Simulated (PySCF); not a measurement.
FLi, triplet, at the geometry of the source list (a higher spin typed on purpose: for a closed-shell molecule this is an excited state).

Here is a job for PySCF.
```python
from pyscf import gto, scf, dft

mol = gto.M(
    atom='''
Li   -0.406400   -0.335100   -0.549000
F     0.406400    0.335100    0.549000
''',
    basis='cc-pvdz',
    charge=0,
    spin=2,
    verbose=4,
)

mf = dft.UKS(mol)
mf.xc = 'r2scan'
mf.kernel()
```

**Question.** Give the number of basis functions at the level R2SCAN/cc-pVDZ run with PySCF.

**Answer.** 28

**Question.** Give the HOMO energy at the level R2SCAN/cc-pVDZ.

**Answer.** -2.85 eV

**Question.** Predict the dipole moment from R2SCAN/cc-pVDZ.

**Answer.** 2.89 D

**Question.** What is the computed total energy (R2SCAN/cc-pVDZ)?

**Answer.** -107.1347 Eh

**Question.** Predict the nuclear repulsion energy from R2SCAN/cc-pVDZ.

**Answer.** 9.3897 Eh

These values belong to the state on which the SCF converged, which isn't shown to be the lowest.
